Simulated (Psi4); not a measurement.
# NO (nitric oxide): UB2PLYP/def2-TZVPPD (density fitting for correlation), part 2 of 2

Psi4 1.11. Earlier steps stand in the parts before.

## Step 3: The singlet cation, same level

no.xyz reads:

```xyz
2
NO
N     -0.483620     0.177030    -0.243990
O      0.483620    -0.177030     0.243990
```

run.py reads:

```python
import psi4

psi4.set_memory('2200 MB')
psi4.set_num_threads(1)
psi4.core.set_output_file('output.dat', False)

with open('no.xyz') as f:
    atoms = ''.join(f.readlines()[2:])
geom = psi4.geometry('1 1\n' + atoms + 'symmetry c1')

psi4.set_options({
    'basis': 'def2-TZVPPD',
    'puream': True,
    'e_convergence': 1e-09,
    'd_convergence': 1e-08,
    'scf_type': 'pk',
    'dft_radial_points': 99,
    'dft_spherical_points': 590,
    'num_frozen_docc': 2,
})

E, wfn = psi4.energy('b2plyp', return_wfn=True)
print(f'total energy {E:.8f} hartree = {E * 27.211386:.5f} eV')
for k, v in sorted(psi4.core.scalar_variables().items()):
    print(f'{k:45s} {v:18.10f}')
```

Command:

```bash
python run.py
```

output.dat:

```text
=> Loading Basis Set <=

    Name: DEF2-TZVPPD
    Role: ORBITAL
    Keyword: BASIS

         ---------------------------------------------------------
                                   SCF
                              RKS Reference
                        1 Threads,   2098 MiB Core
         ---------------------------------------------------------

  ==> Geometry <==

    Molecular point group: c1
    Full point group: C_inf_v

    Geometry (in Angstrom), charge = 1, multiplicity = 1:

       Center              X                  Y                   Z               Mass
    ------------   -----------------  -----------------  -----------------  -----------------
         N           -0.000000000000    -0.000000000000    -0.607715640636    14.003074004430
         O            0.000000000000     0.000000000000     0.532037043765    15.994914619570

  Running in c1 symmetry.

  Rotational constants: A = ************  B =      1.73805  C =      1.73805 [cm^-1]
  Rotational constants: A = ************  B =  52105.40522  C =  52105.40522 [MHz]
  Nuclear repulsion =   26.000310596404550

  Charge       = 1
  Multiplicity = 1
  Electrons    = 14
  Nalpha       = 7
  Nbeta        = 7

  ==> Algorithm <==

  SCF Algorithm Type is PK.
  DIIS enabled.
  MOM disabled.
  Fractional occupation disabled.
  Guess Type is SAD.
  Energy threshold   = 1.00e-09
  Density threshold  = 1.00e-08
  Integral threshold = 1.00e-12

  ==> Primary Basis <==

  Basis Set: DEF2-TZVPPD
    Blend: DEF2-TZVPPD
    Number of shells: 27
    Number of basis functions: 77
    Number of Cartesian functions: 89
    Spherical Harmonics?: true
    Max angular momentum: 3

  ==> DFT Potential <==

   => LibXC <=

    Version 7.1.2

   => Composite Functional: B2PLYP <=

    B2PLYP Double Hybrid Exchange-Correlation Functional

    Deriv               =              1
    GGA                 =           TRUE
    Meta                =          FALSE

    Exchange Hybrid     =           TRUE
    MP2 Hybrid          =           TRUE

   => Exchange Functionals <=

    0.4700     XC_GGA_X_B88

   => Exact (HF) Exchange <=

    0.5300               HF

   => Correlation Functionals <=

    0.7300     XC_GGA_C_LYP

   => MP2 Correlation <=

    0.2700       MP2

   => LibXC Density Thresholds  <==

    XC_GGA_C_LYP:  1.00E-14
    XC_GGA_X_B88:  1.00E-15

   => Molecular Quadrature <=

    Radial Scheme          =       TREUTLER
    Pruning Scheme         =           NONE
    Nuclear Scheme         =       TREUTLER

    Blocking Scheme        =         OCTREE
    BS radius alpha        =              1
    Pruning alpha          =              1
    Radial Points          =             99
    Spherical Points       =            590
    Total Points           =         115273
    Total Blocks           =            942
    Max Points             =            256
    Max Functions          =             77
    Weights Tolerance      =       1.00E-15

  ==> Integral Setup <==

  Using in-core PK algorithm.
   Calculation information:
      Number of atoms:                   2
      Number of AO shells:              27
      Number of primitives:             45
      Number of atomic orbitals:        89
      Number of basis functions:        77

      Integral cutoff                 1.00e-12
      Number of threads:                 1

  Performing in-core PK
  Using 9021012 doubles for integral storage.
  We computed 71245 shell quartets total.
  Whereas there are 71631 unique shell quartets.

  ==> DiskJK: Disk-Based J/K Matrices <==

    J tasked:                  Yes
    K tasked:                  Yes
    wK tasked:                  No
    Memory [MiB]:             1333
    Schwarz Cutoff:          1E-12

  Cached 100.0% of DFT collocation blocks in 0.234 [GiB].

  Minimum eigenvalue in the overlap matrix is 2.8987434514E-04.
  Reciprocal condition number of the overlap matrix is 5.1182636592E-05.
    Using symmetric orthogonalization.

  ==> Pre-Iterations <==

  SCF Guess: Superposition of Atomic Densities via on-the-fly atomic UHF (no occupation information).

   -------------------------
    Irrep   Nso     Nmo
   -------------------------
     A         77      77
   -------------------------
    Total      77      77
   -------------------------

  ==> Iterations <==

                        Total Energy        Delta E     RMS |[F,P]|

   @RKS iter SAD:  -129.20873457623779   -1.29209e+02   0.00000e+00
   @RKS iter   1:  -129.32680512392420   -1.18071e-01   3.45256e-03 ADIIS/DIIS
   @RKS iter   2:  -129.33274955517606   -5.94443e-03   3.80467e-03 ADIIS/DIIS
   @RKS iter   3:  -129.35461404361953   -2.18645e-02   1.95086e-03 ADIIS/DIIS
   @RKS iter   4:  -129.36174617867519   -7.13214e-03   5.54023e-05 DIIS
   @RKS iter   5:  -129.36175437645682   -8.19778e-06   7.82741e-06 DIIS
   @RKS iter   6:  -129.36175454753823   -1.71081e-07   3.08922e-06 DIIS
   @RKS iter   7:  -129.36175456945031   -2.19121e-08   7.23802e-07 DIIS
   @RKS iter   8:  -129.36175457068308   -1.23276e-09   5.53983e-08 DIIS
   @RKS iter   9:  -129.36175457069271   -9.63496e-12   7.71989e-09 DIIS
  Energy and wave function converged.

  ==> Post-Iterations <==

   Electrons on quadrature grid:
      Ntotal   =   14.0000000010 ; deviation = 1.041e-09

    Orbital Energies [Eh]
    ---------------------

    Doubly Occupied:

       1A    -20.370233     2A    -15.515864     3A     -1.861112
       4A     -1.211528     5A     -1.012835     6A     -1.012835
       7A     -1.003008

    Virtual:

       8A     -0.441507     9A     -0.441507    10A     -0.151729
      11A     -0.103394    12A     -0.103394    13A     -0.100743
      14A     -0.038701    15A      0.045379    16A      0.045379
      17A      0.103508    18A      0.103508    19A      0.108084
      20A      0.142842    21A      0.209588    22A      0.209588
      23A      0.210389    24A      0.249149    25A      0.249149
      26A      0.253590    27A      0.253590    28A      0.315314
      29A      0.418758    30A      0.610357    31A      0.629296
      32A      0.629296    33A      0.885890    34A      0.886542
      35A      0.886542    36A      1.028385    37A      1.028385
      38A      1.330778    39A      1.450695    40A      1.450695
      41A      1.652444    42A      1.652444    43A      1.889878
      44A      1.889878    45A      1.895870    46A      1.995901
      47A      2.266199    48A      2.665776    49A      2.665776
      50A      2.925321    51A      3.496178    52A      3.496178
      53A      3.497687    54A      3.497687    55A      3.542874
      56A      3.871839    57A      3.871839    58A      4.240145
      59A      4.240145    60A      4.426955    61A      4.480421
      62A      4.480421    63A      4.804712    64A      4.804712
      65A      5.081868    66A      5.319436    67A      5.319436
      68A      6.064939    69A      6.064939    70A      6.186620
      71A      6.186620    72A      6.676574    73A      6.676574
      74A      6.871399    75A      7.070861    76A     31.905266
      77A     44.087518

    Final Occupation by Irrep:
              A
    DOCC [     7 ]
    NA   [     7 ]
    NB   [     7 ]

  @RKS Final Energy:  -129.36175457069271

   => Energetics <=

    Nuclear Repulsion Energy =             26.0003105964045496
    One-Electron Energy =                -221.6129849436108827
    Two-Electron Energy =                  73.3805285482797274
    DFT Exchange-Correlation Energy =      -7.1296087717661010
    Empirical Dispersion Energy =           0.0000000000000000
    VV10 Nonlocal Energy =                  0.0000000000000000
    Total Energy =                       -129.3617545706927103

Computation Completed

Properties will be evaluated at   0.000000,   0.000000,   0.000000 [a0]

Properties computed using the SCF density matrix

 Multipole Moments:

 ------------------------------------------------------------------------------------
     Multipole            Electronic (a.u.)      Nuclear  (a.u.)        Total (a.u.)
 ------------------------------------------------------------------------------------

 L = 1.  Multiply by 2.5417464519 to convert [e a0] to [Debye]
 Dipole X            :          0.0000000            0.0000000            0.0000000
 Dipole Y            :          0.0000000            0.0000000            0.0000000
 Dipole Z            :         -0.2768955            0.0043215           -0.2725740
 Magnitude           :                                                    0.2725740

 ------------------------------------------------------------------------------------

	total time  =          6 seconds =       0.10 minutes

   => Loading Basis Set <=

    Name: (DEF2-TZVPPD AUX)
    Role: RIFIT
    Keyword: DF_BASIS_MP2

	 --------------------------------------------------------
	                          DF-MP2
	      2nd-Order Density-Fitted Moller-Plesset Theory
	              RMP2 Wavefunction,   1 Threads

	 --------------------------------------------------------

   => Auxiliary Basis Set <=

  Basis Set: (DEF2-TZVPPD AUX)
    Blend: DEF2-TZVPPD-RI
    Number of shells: 52
    Number of basis functions: 184
    Number of Cartesian functions: 230
    Spherical Harmonics?: true
    Max angular momentum: 4

	 --------------------------------------------------------
	                 NBF =    77, NAUX =   184
	 --------------------------------------------------------
	   CLASS    FOCC     OCC    AOCC    AVIR     VIR    FVIR
	   PAIRS       2       7       5      70      70       0
	 --------------------------------------------------------

	-----------------------------------------------------------
	 ==================> DF-MP2 Energies <====================
	-----------------------------------------------------------
	 Reference Energy          =    -129.3617545706927103 [Eh]
	 Singles Energy            =      -0.0000000000000000 [Eh]
	 Same-Spin Energy          =      -0.1466727858619653 [Eh]
	 Opposite-Spin Energy      =      -0.4065346470029439 [Eh]
	 Correlation Energy        =      -0.5532074328649093 [Eh]
	 Total Energy              =    -129.9149620035576334 [Eh]
	-----------------------------------------------------------
	 ================> DF-SCS-MP2 Energies <==================
	-----------------------------------------------------------
	 SCS Same-Spin Scale       =       0.3333333333333333 [-]
	 SCS Opposite-Spin Scale   =       1.2000000000000000 [-]
	 SCS Same-Spin Energy      =      -0.0488909286206551 [Eh]
	 SCS Opposite-Spin Energy  =      -0.4878415764035327 [Eh]
	 SCS Correlation Energy    =      -0.5367325050241878 [Eh]
	 SCS Total Energy          =    -129.8984870757169006 [Eh]
	-----------------------------------------------------------

    B2PLYP Energy Summary
    ---------------------
    DFT Reference Energy                  =  -129.3617545706927103
    Scaled MP2 Correlation                =    -0.1493660068735255
    @Final double-hybrid DFT total energy =  -129.5111205775662313

	total time  =          0 seconds =       0.00 minutes
```

On the terminal:

```text
total energy -129.51112058 hartree = -3524.17709 eV
B2PLYP DOUBLE-HYBRID CORRECTION ENERGY             -0.1493660069
B2PLYP TOTAL ENERGY                              -129.5111205776
CURRENT ENERGY                                   -129.5111205776
CURRENT REFERENCE ENERGY                         -129.3617545707
DD SOLVATION ENERGY                                 0.0000000000
DFT FUNCTIONAL TOTAL ENERGY                      -129.3617545707
DFT TOTAL ENERGY                                 -129.5111205776
DFT VV10 ENERGY                                     0.0000000000
DFT XC ENERGY                                      -7.1296087718
DOUBLE-HYBRID CORRECTION ENERGY                    -0.1493660069
GRID ELECTRONS ALPHA                                7.0000000005
GRID ELECTRONS BETA                                 7.0000000005
GRID ELECTRONS TOTAL                               14.0000000010
NUCLEAR REPULSION ENERGY                           26.0003105964
ONE-ELECTRON ENERGY                              -221.6129849436
PCM POLARIZATION ENERGY                             0.0000000000
PE ENERGY                                           0.0000000000
SCF ITERATION ENERGY                             -129.3617545707
SCF ITERATIONS                                      9.0000000000
SCF TOTAL ENERGY                                 -129.3617545707
TWO-ELECTRON ENERGY                                73.3805285483
XC GRID RADIAL POINTS                              99.0000000000
XC GRID SPHERICAL POINTS                          590.0000000000
XC GRID TOTAL POINTS                           115273.0000000000
```

It took 9.6 s on 1 thread of Intel Xeon at 2.50GHz (Skylake/Cascade Lake), shared host; peak memory 0.51 GiB.

## Step 4: Summary of results

The summary covers parts 1 to 2.

At UB2PLYP/def2-TZVPPD (density fitting for correlation), 2 core orbitals frozen:

| quantity | value |
| --- | --- |
| doublet NO: total energy | -129.86649 Eh |
| doublet NO: HOMO energy (SCF part's orbitals) (highest over α and β) | -8.28 eV |
| doublet NO: LUMO energy (SCF part's orbitals) (lowest over α and β) | -0.77 eV |
| doublet NO: ⟨S²⟩ | 0.757 |
| singlet cation: total energy | -129.51112 Eh |
| singlet cation: HOMO energy (SCF part's orbitals) | -27.29 eV |
| singlet cation: LUMO energy (SCF part's orbitals) | -12.01 eV |
| singlet cation: HOMO–LUMO gap (SCF part's orbitals) | 15.28 eV |
| vertical ionisation energy (to the singlet cation) | 9.670 eV |

In words: Removing an electron at fixed nuclei costs 9.67 eV (223 kcal/mol). 
